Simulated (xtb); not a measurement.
xtb input (GFN2-xTB):

```bash
xtb mol.xyz --gfn 2 --sp --chrg 0 --uhf 2
```
mol.xyz:
```
10

C     -0.00677442     1.13492425     0.30903550
C      0.00621328    -1.13287317     0.31648329
C      0.74276151     0.00321406    -0.31659517
C     -0.74219232    -0.00529457    -0.31789940
H     -0.00831064     1.23676748     1.39372236
H     -0.01170322     2.07740938    -0.22784986
H      0.00580282    -1.22760088     1.40181571
H      0.01209977    -2.07885887    -0.21420004
H      1.42548386     0.00439170    -1.14856569
H     -1.42342090    -0.01193223    -1.15106786
```

End of the output:

```
[...]
         ::                     SUMMARY                     ::
         :::::::::::::::::::::::::::::::::::::::::::::::::::::
         :: total energy             -11.281805967325 Eh    ::
         :: gradient norm              0.275615287911 Eh/a0 ::
         :: HOMO-LUMO gap              4.411729230866 eV    ::
         ::.................................................::
         :: SCC energy               -11.473628230201 Eh    ::
         :: -> isotropic ES            0.002994347447 Eh    ::
         :: -> anisotropic ES          0.000877692964 Eh    ::
         :: -> anisotropic XC          0.008840786859 Eh    ::
         :: -> dispersion             -0.004038790641 Eh    ::
         :: repulsion energy           0.191822262876 Eh    ::
         :: add. restraining           0.000000000000 Eh    ::
         :: total charge               0.000000000000 e     ::
         :::::::::::::::::::::::::::::::::::::::::::::::::::::

           -------------------------------------------------
          |                Property Printout                |
           -------------------------------------------------

    * Orbital Energies and Occupations

         #    Occupation            Energy/Eh            Energy/eV
      -------------------------------------------------------------
         1        2.0000           -0.6551011             -17.8262
         2        2.0000           -0.5874298             -15.9848
         3        2.0000           -0.5573630             -15.1666
         4        2.0000           -0.5534987             -15.0615
         5        2.0000           -0.5195148             -14.1367
         6        2.0000           -0.4828158             -13.1381
         7        2.0000           -0.4782030             -13.0126
         8        2.0000           -0.4407172             -11.9925
         9        2.0000           -0.4292908             -11.6816
        10        2.0000           -0.4271630             -11.6237
        11        1.0000           -0.3773979             -10.2695
        12        1.0000           -0.1209247              -3.2905 (HOMO)
        13                          0.0412034               1.1212 (LUMO)
        14                          0.0766113               2.0847
        15                          0.1338649               3.6426
        16                          0.1416347               3.8541
        17                          0.1653957               4.5006
        18                          0.2368759               6.4457
        19                          0.2455072               6.6806
        20                          0.3336112               9.0780
        21                          0.4221866              11.4883
        22                          0.4353200              11.8457
      -------------------------------------------------------------
                  HL-Gap            0.1621281 Eh            4.4117 eV
             Fermi-level           -0.2210466 Eh           -6.0150 eV

     #   Z          covCN         q      C6AA      α(0)
     1   6 C        3.880    -0.105    22.447     6.736
     2   6 C        3.880    -0.105    22.447     6.736
     3   6 C        3.858    -0.015    20.809     6.488
     4   6 C        3.858    -0.015    20.809     6.488
     5   1 H        0.925     0.074     2.044     2.236
     6   1 H        0.925     0.028     2.608     2.525
     7   1 H        0.925     0.074     2.044     2.236
     8   1 H        0.925     0.028     2.608     2.525
     9   1 H        0.926     0.018     2.767     2.601
    10   1 H        0.926     0.018     2.767     2.601

 Mol. C6AA /au·bohr⁶  :        782.575598
 Mol. C8AA /au·bohr⁸  :      17583.203769
 Mol. α(0) /au        :         41.171765

Wiberg/Mayer (AO) data.
largest (>0.10) Wiberg bond orders for each atom

 ---------------------------------------------------------------------------
     #   Z sym  total        # sym  WBO       # sym  WBO       # sym  WBO
 ---------------------------------------------------------------------------
     1   6 C    3.835 --     6 H    0.965     3 C    0.935     4 C    0.935
                             5 H    0.909
     2   6 C    3.835 --     8 H    0.965     3 C    0.935     4 C    0.935
                             7 H    0.909
     3   6 C    3.421 --     9 H    0.969     1 C    0.935     2 C    0.935
                             4 C    0.490
     4   6 C    3.421 --    10 H    0.969     1 C    0.935     2 C    0.935
                             3 C    0.490
     5   1 H    0.990 --     1 C    0.909
     6   1 H    0.999 --     1 C    0.965
     7   1 H    0.990 --     2 C    0.909
     8   1 H    0.999 --     2 C    0.965
     9   1 H    1.000 --     3 C    0.969
    10   1 H    1.000 --     4 C    0.969
 ---------------------------------------------------------------------------

Topologies differ in total number of bonds
Writing topology from bond orders to xtbtopo.mol

molecular dipole:
                 x           y           z       tot (Debye)
 q only:       -0.000       0.001       0.183
   full:        0.000      -0.000      -0.149       0.379
molecular quadrupole (traceless):
                xx          xy          yy          xz          yz          zz
 q only:       -0.722      -0.004       0.056      -0.001       0.002       0.666
  q+dip:       -3.117      -0.014      -0.622      -0.006       0.014       3.739
   full:       -2.694      -0.015      -0.150      -0.005       0.010       2.845

           -------------------------------------------------
          | TOTAL ENERGY              -11.281805967325 Eh   |
          | GRADIENT NORM               0.275615287911 Eh/α |
          | HOMO-LUMO GAP               4.411729230866 eV   |
           -------------------------------------------------

------------------------------------------------------------------------
------------------------------------------------------------------------
 total:
 SCF:
Note: The following floating-point exceptions are signalling: IEEE_UNDERFLOW_FLAG IEEE_DENORMAL
normal termination of xtb
```
